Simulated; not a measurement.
A first try at a rigid scan of one bond length of C₂HClS, SMILES ClC1=CS1, using the Python package of the program (0.2.0).

`run_scan.py`:
```python
'''Stretching a bond of C2HClS, the rest held rigid.'''

import dft as az
import matplotlib.pyplot as plt
import numpy as np

c2hcls = (
    az.Crystal.molecule()
    .atom('Cl', (-1.9044, -0.4535, 0.7255))
    .atom('C', (-0.5586, 0.0103, 0.0071))
    .atom('C', (0.7052, -0.067, 0.019))
    .atom('S', (0.1811, 0.878, -1.2696))
    .atom('H', (1.6266, -0.4413, 0.4767))
)

symbols = [site.symbol for site in c2hcls.cartesian_sites]
start = np.array([site.position_ang for site in c2hcls.cartesian_sites])
axis = (start[4] - start[2]) / np.linalg.norm(start[4] - start[2])
moving = [4]
lengths, energies = [0.963, 1.007, 1.051, 1.095, 1.139, 1.182, 1.226, 1.292], []
for length in lengths:
    xyz = start.copy()
    xyz[moving] += (length - np.linalg.norm(start[4] - start[2])) * axis
    point = az.Crystal.molecule()
    for symbol, xyz in zip(symbols, xyz):
        point = point.atom(symbol, xyz.tolist())
    base = point.calculation()
    base = base.basis(gaussian='cc-pVDZ')
    base = base.functional('R2SCAN0')
    base = base.kpoints(2, 2, 2)
    data = base.run().report
    energies.append(data['free_energy_ev'])
    print(f'r = {length:6.3f} A  E = {energies[-1]:.5f} eV  <S^2> = {abs(data["mean_field"]["state"]["spin_squared"]):.3f}')

# quartic fit about the minimum
fit = np.polynomial.Polynomial.fit(lengths, np.array(energies) - min(energies), 4).convert()
roots = [r.real for r in fit.deriv().roots() if abs(r.imag) < 1e-9 and fit.deriv(2)(r.real) > 0]
r_e = min(roots, key=lambda r: abs(r - lengths[int(np.argmin(energies))]))
print(f'minimum of the fit at {r_e:.4f} A, force constant {fit.deriv(2)(r_e):.2f} eV/A^2')
plt.figure(figsize=(4.5, 3))
plt.plot(lengths, np.array(energies) - min(energies), 'o-')
plt.xlabel('bond length (A)')
plt.ylabel('E - E(min) (eV)')
plt.tight_layout()
plt.savefig('scan.png', dpi=100)
```

```console
$ python run_scan.py
Traceback (most recent call last):
  File "run_scan.py", line 31, in <module>
    data = base.run().report
           ~~~~~~~~^^
  ...
dft.RefusalError: invalid value for `basis.gaussian`: such a run doesn't read kpoints; remove what it names
```
(Library frames cut from the traceback.)

Find the fault and give the corrected script.

The fault: a molecule in a Gaussian basis takes no k-points. Mended:

```diff
--- before
+++ after
@@ -29,3 +29,2 @@
     base = base.functional('R2SCAN0')
-    base = base.kpoints(2, 2, 2)
     data = base.run().report
```

With that change:

`python run_scan.py` gives:
```text
r =  0.963 A  E = -25441.19544 eV  <S^2> = 0.000
r =  1.007 A  E = -25441.40707 eV  <S^2> = 0.000
r =  1.051 A  E = -25441.50684 eV  <S^2> = 0.000
r =  1.095 A  E = -25441.51904 eV  <S^2> = 0.000
r =  1.139 A  E = -25441.46308 eV  <S^2> = 0.000
r =  1.182 A  E = -25441.35746 eV  <S^2> = 0.000
r =  1.226 A  E = -25441.20951 eV  <S^2> = 0.000
r =  1.292 A  E = -25440.93309 eV  <S^2> = 0.000
minimum of the fit at 1.0796 A, force constant 38.56 eV/A^2
```

Total energies depend on the basis set; only differences at equal settings carry meaning. The rest of the molecule is held rigid at a force-field or estimated start geometry, and the basis set is modest; single-reference methods fail as a bond breaks. The orbitals are restricted, so S² is zero by construction. The whole script took 34 s on 1 thread of Arm Neoverse V2, with other jobs on the host, peak memory 0.25 GiB.

(Lines on the test bed's own set-up are left out of the output.)
